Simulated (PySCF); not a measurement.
Gas-phase reaction: 3 BH₂F + 2 HO₂ ⇌ BF₃.H₂O + B₂O₃ + 3 H₂

Computed with PySCF and rigid-rotor harmonic-oscillator thermochemistry at 1 bar. † marks an energy on the PBE0/def2-TZVP geometry and frequencies; other levels use their own. CCSD(T) freezes the core. 6-31G* has spherical d functions here. Open shells (unrestricted): HO₂ (multiplicity 2); the rest are closed-shell singlets. B3LYP is the form with VWN-RPA correlation. Adducts (BF₃.H₂O) have no counterpoise correction, and HF, PBE, BLYP, B3LYP and PBE0 lack dispersion. BH₂F, BF₃.H₂O: computed as isolated molecules; such fragments, hydroxides, amides, oligomers or adducts are transient or little studied in the gas. CCSD(T) isn't extrapolated to the basis-set limit; its ΔH°(298 K) is -1343.7 kJ in def2-SVP and -1312.6 kJ in def2-TZVPP. The harmonic model lacks anharmonicity and excited electronic states, which grow with temperature; levels with a mode under 35 cm⁻¹ are left out. Internal rotation in BF₃.H₂O is treated as a harmonic vibration of one conformer, which makes the entropy rough. Soft modes under 120 cm⁻¹ make the harmonic entropy rough for B₂O₃. Warning, point group unlike the PBE0 one: B₂O₃ (PBE/def2-SVP).

```json
[
 {"level": "B3LYP/6-31G*", "ΔE electronic, kJ": "-1229", "ΔH°(298 K), kJ": "-1246", "ΔS°(298 K), J/K": "-129", "ΔG°(600 K), kJ": "-1176"},
 {"level": "BLYP/def2-TZVP†", "ΔE electronic, kJ": "-1228", "ΔH°(298 K), kJ": "-1244", "ΔS°(298 K), J/K": "-128", "ΔG°(600 K), kJ": "-1174"},
 {"level": "CCSD(T)/def2-SVP†", "ΔE electronic, kJ": "-1328", "ΔH°(298 K), kJ": "-1344", "ΔS°(298 K), J/K": "-128", "ΔG°(600 K), kJ": "-1274"},
 {"level": "M06-2X/def2-TZVP†", "ΔE electronic, kJ": "-1332", "ΔH°(298 K), kJ": "-1348", "ΔS°(298 K), J/K": "-128", "ΔG°(600 K), kJ": "-1278"},
 {"level": "PBE/def2-SVP", "ΔE electronic, kJ": "-1268", "ΔH°(298 K), kJ": "-1280", "ΔS°(298 K), J/K": "-129", "ΔG°(600 K), kJ": "-1210"},
 {"level": "PBE0/def2-QZVP†", "ΔE electronic, kJ": "-1237", "ΔH°(298 K), kJ": "-1253", "ΔS°(298 K), J/K": "-128", "ΔG°(600 K), kJ": "-1183"},
 {"level": "PBE0/def2-TZVP", "ΔE electronic, kJ": "-1236", "ΔH°(298 K), kJ": "-1252", "ΔS°(298 K), J/K": "-128", "ΔG°(600 K), kJ": "-1182"},
 {"level": "ωB97X-V/def2-TZVP†", "ΔE electronic, kJ": "-1230", "ΔH°(298 K), kJ": "-1246", "ΔS°(298 K), J/K": "-128", "ΔG°(600 K), kJ": "-1176"}
]
```
ΔH° is lowest at M06-2X/def2-TZVP† and highest at BLYP/def2-TZVP†. No reference value is set beside these.
